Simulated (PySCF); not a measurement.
# UPBE/STO-3G run of CHCl (SMILES [CH]Cl)

What is the energy change on altering one bond length of CHCl at UPBE/STO-3G? Input form: a Python script.

The calculation is run with PySCF 2.14.0.

11 further runs of the same task are left out: 1 that didn't finish, 10 set aside as unsound or not needed.

## 1. Starting point

CHCl: 3 atoms, total charge 0, spin state triplet. As SMILES, `[CH]Cl`. Geometry: relaxed at GFN2-xTB.

Bond lengths: C1–Cl2 1.629 Å, C1–H3 1.069 Å. Angles: Cl2–C1–H3 126.4°.

## 2. The energy at UPBE/STO-3G

Contents of start.xyz:

```xyz
3
CHCl
C     -0.219390    -0.345910    -0.155120
Cl     1.166020    -0.020350     0.636770
H     -0.946630     0.366260    -0.481650
```

Contents of job.py:

```python
from pyscf import gto, dft

mol = gto.Mole()
mol.atom = 'start.xyz'
mol.basis = 'sto-3g'
mol.max_memory = 1860
mol.verbose = 3
mol.spin = 2
mol.build()

calc0 = dft.UKS(mol)
calc0.xc = 'pbe'
calc0.conv_tol = 1e-10
calc0.grids.level = 5
calc0.kernel()
if not calc0.converged:
    calc0 = calc0.newton().run(calc0.mo_coeff, calc0.mo_occ)

e_tot = calc0.e_tot
print('E = %.10f Eh' % e_tot)
```

Command:

```console
$ OMP_NUM_THREADS=1 python job.py
```

The program printed:

```text
WARN: HOMO -0.103898042664235 >= LUMO -0.168394671974386

converged SCF energy = -492.983509320553  <S^2> = 2.0031937  2S+1 = 3.0021284
E = -492.9835093206 Eh
```

It took 1.8 s on 1 thread of Arm Neoverse V2, shared host; peak memory 0.18 GiB.

## 3. The distorted shape at the same level

Contents of input.py:

```python
from pyscf import gto, dft

mol = gto.M(
    atom='C 1.089641 -1.627815 0.432633; Cl 2.475051 -1.302255 1.224523; H -0.946630 0.366260 -0.481650',
    basis='sto-3g',
    max_memory=1860,
    spin=2,
    verbose=3,
)

mf = dft.UKS(mol)
mf.xc = 'pbe'
mf.conv_tol = 1e-10
mf.grids.level = 5
mf.kernel()
if not mf.converged:
    mf = mf.newton().run(mf.mo_coeff, mf.mo_occ)

etot = mf.e_tot
print('Final energy', etot)
```

Command:

```console
$ OMP_NUM_THREADS=1 python input.py
```

The program printed:

```text
WARN: HOMO -0.0817227311151548 >= LUMO -0.149166891120767

converged SCF energy = -492.826888285129  <S^2> = 2.0021487  2S+1 = 3.0014321
Final energy -492.82688828512914
```

Wall time 2.1 s (1 thread of Arm Neoverse V2, shared host); peak memory 0.18 GiB.

## 4. Results

At UPBE/STO-3G:

```
                                                         quantity          value
                                        first shape: total energy  -492.98351 Eh
                                       first shape: dipole moment         0.87 D
                  first shape: HOMO energy (highest over α and β)       -2.54 eV
                   first shape: LUMO energy (lowest over α and β)       -0.52 eV
                                                first shape: ⟨S²⟩          2.003
                                    distorted shape: total energy  -492.82689 Eh
                                   distorted shape: dipole moment         0.51 D
              distorted shape: HOMO energy (highest over α and β)       -1.87 eV
               distorted shape: LUMO energy (lowest over α and β)       -1.54 eV
                                            distorted shape: ⟨S²⟩          2.002
energy change with the C1–H3 bond stretched from 1.069 to 2.993 Å       4.262 eV
```

With the C1–H3 bond stretched from 1.069 to 2.993 Å the energy rises by 4.26 eV (98 kcal/mol). The first shape isn't relaxed at this level, so the change isn't measured from a minimum. The minimal basis adds a large error of its own.
